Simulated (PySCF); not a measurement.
## ORD: SMILES C[S@+]1CC[C@H]1F, [C₄H₈FS]+, charge +1

Cartesian coordinates in Å; atom numbers follow the order of the lines, from 1:
```xyz
14

C     1.818   -0.668   -0.455
S     0.780   -0.099    0.908
C    -0.852   -0.867    0.532
C    -1.472    0.446    0.043
C    -0.196    1.288    0.082
F    -0.250    2.370    0.863
H     2.172   -1.667   -0.210
H     2.675   -0.002   -0.523
H     1.271   -0.681   -1.392
H    -1.302   -1.281    1.431
H    -0.760   -1.647   -0.220
H    -1.928    0.390   -0.944
H    -2.212    0.844    0.737
H     0.255    1.572   -0.873
```

Total charge +1.

Computed with TDDFT CAM-B3LYP/aug-cc-pVDZ circular dichroism and optical rotation, one conformer, gas phase in PySCF. Geometry: GFN2-xTB.

Stereocentres: S2 R, C5 S.

(1) Give the optical rotatory dispersion at 633, 589.3, 546, 436, 405, 365, 355 nm.

(2) And for the mirror image at 589.3 nm?

(3) What is the molar rotation [Φ] = [α]·M/100 of the geometry above at 589.3 nm?

Results:

(1) [α] in deg dm⁻¹ (g/mL)⁻¹:
```csv
λ (nm),origin-invariant length gauge,modified velocity gauge,length gauge (centre of mass),isotropic polarisability (au)
633,+68.7,+71.0,+68.2,62.4
589.3,+82.2,+84.9,+81.6,62.6
546,+100.3,+103.5,+99.5,62.8
436,+189.6,+194.9,+188.4,63.8
405,+238.9,+245.3,+237.4,64.2
365,+339.6,+348.0,+337.9,64.9
355,+375.4,+384.4,+373.6,65.2
```

(2) -82.2 deg dm⁻¹ (g/mL)⁻¹ (origin-invariant length gauge): the same size and the opposite sign.

(3) With M = 107.17 g/mol, +88.1 deg cm² dmol⁻¹ (origin-invariant length gauge).

The first excitation lies at 6.69 eV (185 nm) with R = +44.8 × 10⁻⁴⁰ esu² cm² (velocity form).

The PySCF run behind this (14 atoms in its input) needed 68 s of wall time on one thread of Intel Xeon Platinum 8488C, with a peak memory of 0.91 GiB. The host was shared with other jobs, which can slow a run.
